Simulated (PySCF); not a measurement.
**`[H]/P=C(/C)CC`, C4H9P**

Geometry (Å), atoms numbered from 1 in this order:
```xyz
14

C    -1.2685   -1.1149   -0.3341
C    -0.7917    0.1381    0.3963
C     0.5282    0.6768   -0.0868
C     0.5703    2.1602   -0.2859
P     1.9408   -0.1994   -0.3435
H    -2.2598   -1.3961    0.0147
H    -0.5986   -1.9538   -0.1600
H    -1.3164   -0.9319   -1.4059
H    -1.5452    0.9220    0.2870
H    -0.7116   -0.0876    1.4659
H     0.3081    2.6709    0.6420
H    -0.1538    2.4643   -1.0437
H     1.5597    2.4883   -0.5987
H     1.4455   -1.4578    0.0191
```

Computed, not measured: PySCF 2.14.0, GIAO B3LYP/pcSseg-1 magnetisability, rotational g tensor and spin-rotation constants, non-relativistic, gas phase. Geometry: GFN2-xTB, dihedral held. The dihedral C1–C2–C3–C4 is held at 135°.

(1) Give the nuclear spin-rotation constants along the inertial axes (H = +C I·J) beside the isotropic shieldings.

Answers

(1) Rotational constants 4.7947, 3.1338, 2.0456 GHz. A star marks the isotopologue with that one atom substituted, in its own axes.
| atom | isotope | Caa (kHz) | Cbb (kHz) | Ccc (kHz) | mean (kHz) | σ (ppm) |
| --- | --- | --- | --- | --- | --- | --- |
| P5 | 31P | 11.285 | 7.897 | 2.583 | 7.255 | 132.5 |
| H6 | 1H | 0.102 | -0.354 | -0.215 | -0.156 | 30.5 |
| H7 | 1H | -0.455 | 0.045 | -0.219 | -0.209 | 30.0 |
| H8 | 1H | -0.510 | -0.374 | 0.046 | -0.279 | 30.9 |
| H9 | 1H | -0.392 | 0.026 | -0.219 | -0.195 | 29.6 |
| H10 | 1H | -0.472 | -0.340 | 0.072 | -0.246 | 28.9 |
| H11 | 1H | -0.536 | -0.148 | -0.045 | -0.243 | 29.4 |
| H12 | 1H | -0.403 | -0.228 | -0.052 | -0.228 | 29.5 |
| H13 | 1H | 0.188 | -0.317 | -0.222 | -0.117 | 28.9 |
| H14 | 1H | -0.099 | 0.010 | -0.196 | -0.095 | 25.7 |
| C1 | 13C* | 0.684 | 0.484 | 0.319 | 0.495 | 161.8 |
| C2 | 13C* | 0.791 | 0.628 | 0.381 | 0.600 | 140.9 |
| C3 | 13C* | 3.207 | 1.945 | 0.371 | 1.841 | -59.0 |
| C4 | 13C* | 0.842 | 0.513 | 0.381 | 0.578 | 145.7 |

For the geometry as given, no vibrational averaging.

The PySCF run behind this (14 atoms in its input) took 14 s on one thread of Arm Neoverse V1, with a peak memory of 0.7 GiB. The host was shared with other jobs, which can slow a run.
